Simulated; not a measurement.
Molecule: C$_{3}$H$_{10}$O$_{2}$Si (charge 0, singlet). SMILES: C(CO)C[SiH2]O
Coordinates optimised at B3LYP-D3(BJ)/def2-TZVP:
```
C
H 1 1.0932
H 1 1.0934 2 106.53
C 1 1.5172 2 107.91 3 116.44
H 4 1.0947 1 110.53 2 -175.99
H 4 1.0981 5 107.41 1 119.54
O 4 1.4272 5 110.92 6 121.06
H 7 0.9621 4 108.69 5 -55.82
C 1 1.5361 2 109.91 3 -119.52
H 9 1.0954 1 110.39 2 -64.91
H 9 1.0958 10 105.61 1 -117.86
Si 9 1.8675 10 108.51 11 -112.90
O 12 1.6599 9 108.42 10 -55.39
H 13 0.9601 12 118.22 9 178.20
H 12 1.4868 13 110.10 14 57.90
H 12 1.4874 15 107.84 13 120.38
```
Charge 0, spin multiplicity 1.


Wanted: enthalpy of formation at 298 K (from the atomisation energy, B3LYP-D3(BJ)/def2-TZVP harmonic zero-point and thermal terms from the program, and the atoms' enthalpies of formation in the G2/97 table, which holds older values for B and Si; no spin-orbit terms, and no core term in the frozen-core levels), in kcal/mol. Cores are frozen in the correlated levels unless marked. Open shells are spin-unrestricted. Spin-orbit coupling is left out. Non-relativistic unless marked X2C. The coupled-cluster limit lacks core correlation, which all-electron functionals hold. CBS(X,Y): correlation extrapolated as X^-3; Hartree-Fock from the larger set. The bracket is a focal-point correction in the basis named.

```
level                                                                 program  enthalpy of formation at 298 K (kcal/mol)  minus last row
-------------------------------------------------------------  --------------  -----------------------------------------  --------------
HF/6-31G                                                              unnamed                                      369.4           497.5
HF/cc-pV(D+d)Z                                                        unnamed                                      285.4           413.5
HF/cc-pV(T+d)Z                                                        unnamed                                      260.9           389.0
r2SCAN/def2-TZVPD                                                     unnamed                                     -122.2             5.9
r2SCAN-D3(BJ)/def2-TZVPD                                      unnamed + dftd3                                     -124.5             3.6
PBE0/STO-3G                                                           unnamed                                     -340.2          -212.1
BHLYP/def2-TZVPD                                                      unnamed                                      -74.5            53.6
LC-wPBE/def2-TZVPD                                                    unnamed                                     -118.0            10.1
B2GP-PLYP-D4/def2-TZVPD                                       unnamed + dftd4                                     -104.5            23.6
B2GP-PLYP/def2-TZVPD                                                  unnamed                                     -101.2            26.9
MP2/STO-3G                                                            unnamed                                      -72.7            55.4
RI-MP2/cc-pV(Q+d)Z                                                    unnamed                                     -133.5            -5.4
SCS-MP2/aug-cc-pV(D+d)Z                                               unnamed                                      -46.9            81.2
SCS-MP2/aug-cc-pV(T+d)Z                                               unnamed                                     -115.7            12.4
CCSD/STO-3G                                                           unnamed                                     -101.0            27.1
CCSD/cc-pV(D+d)Z                                                      unnamed                                        0.5           128.6
CCSD(T)/6-31G                                                         unnamed                                      128.5           256.6
X2C-CCSD(T)/cc-pVTZ-DK                                                unnamed                                      -86.3            41.8
RI-MP2/CBS(cc-pV(T+d)Z,cc-pV(Q+d)Z)+[CCSD(T)-MP2]/cc-pV(D+d)Z         unnamed                                     -131.9            -3.8
RI-MP2/CBS(cc-pV(T+d)Z,cc-pV(Q+d)Z)+[CCSD(T)-MP2]/cc-pV(Q+d)Z         unnamed                                     -128.7            -0.6
CCSD(T)/CBS(cc-pV(T+d)Z,cc-pV(Q+d)Z)                                  unnamed                                     -128.1             0.0
```
